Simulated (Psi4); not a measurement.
C₃H₇O, charge -1, singlet, geometry from GFN2-xTB (a gas-phase anion, which may not be bound at this level). Base run: SVWN/def2-SVP (Psi4 1.11).

Here is a job for Psi4.
```
memory 2 GB

molecule mol {
-1 1
O    -0.023642   -0.727914   -0.024102
C    -0.116951    0.723098    0.023535
C     1.279972   -1.175846   -0.053462
C    -1.537940    1.164040   -0.039947
H     0.532829    1.001199    0.938988
H     0.448597    1.107859   -0.851830
H     1.267538   -2.270327   -0.051974
H     1.820978   -0.828458   -0.954974
H     1.857492   -0.826216    0.825249
H    -1.974054    1.113194    0.991900
H    -1.514731    2.258309   -0.285304
}

set {
  basis def2-svp
  reference rks
}

energy('svwn')
print_variables()
```

The base run was repeated with changes; each row names its change, and settings that it needs were set with it.

```csv
change,ΔE vs base (kcal/mol),<S^2>,SCF cycles
base,0.000,0.000,10
charge = 1; multiplicity = 1,245.0,0.000,17
charge = -1; multiplicity = 5,237.8,6.003,14
charge = 0; multiplicity = 4,179.1,3.753,12
charge = -1; multiplicity = 3,(withheld),(withheld),13
charge = -2; multiplicity = 2,(withheld),(withheld),13
charge = 0; multiplicity = 2,21.97,0.752,10
reference = unrestricted,0.000,0.000,10
```

Problem. Some entries are withheld; supply them.

Solution. 
- charge = -1; multiplicity = 3, ΔE vs base (kcal/mol): 77.1
- charge = -1; multiplicity = 3, <S^2>: 2.002
- charge = -2; multiplicity = 2, ΔE vs base (kcal/mol): 159.2
- charge = -2; multiplicity = 2, <S^2>: 0.751

Open shells are given as the SCF converged; they aren't shown to be the lowest states, and a large step between rows can be another state.

All states are at the same geometry, so the differences are vertical. Another spin state of an ion may lie lower. Anions depend strongly on diffuse functions, and one that lies above the neutral species isn't bound at this level. A row whose <S^2> is well above S(S+1) is a mixture of spin states.
